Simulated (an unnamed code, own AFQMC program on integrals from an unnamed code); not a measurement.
## CH4AlFS⁺, doublet: AFQMC among the cluster methods

```yaml
atoms:
  - { symbol: C, position_ang: [-0.1457, 1.3582, -0.1836] }
  - { symbol: Al, position_ang: [0.3244, -0.4962, 0.1050] }
  - { symbol: F, position_ang: [1.9003, -0.9409, 0.4312] }
  - { symbol: S, position_ang: [-1.1144, -2.1322, 0.0294] }
  - { symbol: H, position_ang: [-1.2287, 1.4959, -0.3256] }
  - { symbol: H, position_ang: [0.1704, 1.9792, 0.6703] }
  - { symbol: H, position_ang: [0.3675, 1.7537, -1.0755] }
  - { symbol: H, position_ang: [-0.1816, -3.0748, 0.2931] }
```

Basis def2-TZVP. Noble-gas cores (and the filled d shells of Ga–Kr and In–Xe) are frozen. AFQMC by an in-house program on the Cholesky factors that the unnamed code writes for its CCSD(T) run. ph-AFQMC/CISD is guided by a CISD state made of CCSD amplitudes; releasing the constraint for a short imaginary time cuts its bias at the price of noise, slowly where states lie close. Uncertainties: one standard error, sampling alone.

Determinant: UHF, the one that the program's search chose, which needn't be the lowest solution. The geometry is a PBE0/def2-SVP stationary point of this or a neighbouring charge and spin state.

No full CI on the walks' own integrals is used here. The released AFQMC energy serves as the reference, which it does only where one determinant dominates, the energy is flat over the last release times and near the phaseless one (40 meV or 2 meV an electron, half that with transition metals). On small molecules, where full CI could be run and the noise was under 10 meV, such values lay within 10 meV of it in 19 cases of 20, a flattering rate, since the rule was set on those same cases; what remains of the bias isn't in the error bar.

Cautions: the released value is read at 0.63 1/Eh with a noise of 15 meV, more than in the cases checked, later times being too noisy (meV from the phaseless value at times in 1/Eh: 6 ± 24 at 0.21, 16 ± 22 at 0.42, 22 ± 15 at 0.63, 2 ± 35 at 0.90).

The T1 diagnostic is 0.0132 and the weight of the determinant in the CISD state is 0.807. The ⟨S²⟩ of the determinant is 0.764. The size of the correlated space is 23 electrons in 148 orbitals.

Reference: AFQMC with the constraint released, correlation energy -18.887 ± 0.015 eV.

```tsv
level	E − E(reference) (mEh)	share of correlation (%)
HF	694.07 ± 0.53	0.00
MP2	67.00 ± 0.53	90.35
CCSD	24.43 ± 0.53	96.48
CCSD(T)	1.60 ± 0.53	99.77
ph-AFQMC/CISD	-0.82 ± 0.82	100.12
```

Released energies are given only where the last usable release times agree within the noise; a slower fall can still hide under it.

Wall times with 8 atoms in the input: CCSD(T)/def2-TZVP in the unnamed code, 7 s on one NVIDIA H100 GPU, with one thread of AMD EPYC 7R13 (Zen 3). The hosts and some GPUs were shared with other jobs. The unnamed code was a development build.
